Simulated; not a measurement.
The input, for the program:

```yaml
crystal:
  periodic: [false, false, false]
  atoms:
    - {symbol: B, position_ang: [0.000000, 0.000000, 0.794931]}
    - {symbol: C, position_ang: [0.000000, 0.000000, -0.728406]}
    - {symbol: H, position_ang: [0.072011, 1.031163, 1.398445]}
    - {symbol: H, position_ang: [-0.072010, -1.031163, 1.398445]}
    - {symbol: H, position_ang: [-0.081830, 0.907428, -1.321721]}
    - {symbol: H, position_ang: [0.081830, -0.907428, -1.321721]}
basis:
  gaussian: {orbitals: cc-pVDZ}
total_charge: 1
correlation: {active_space: {window: {electrons: 2, orbitals: 2}, places: [1, 2]}}
scf: {omitted_lower_state_checks: [cluster_reference]}
```

```sh
$ dft run in.yaml --threads 1 --pin off --events-out ev --progress --plain --max-ram 2393MiB
```

Task: What does the program do with this input?

Result: Refused. The input was made wrong on purpose (two definitions of the active space), so the run isn't a sound calculation of what was asked.
```
Error: invalid value for `correlation.active_space`: name one of window, places and ras
```

Time and hardware: the run behind this (6 atoms in its input) lasted 0.03 s of wall time on one thread of Intel Xeon at 2.8 GHz. The host was shared, so the time is rough. The program was a development build.
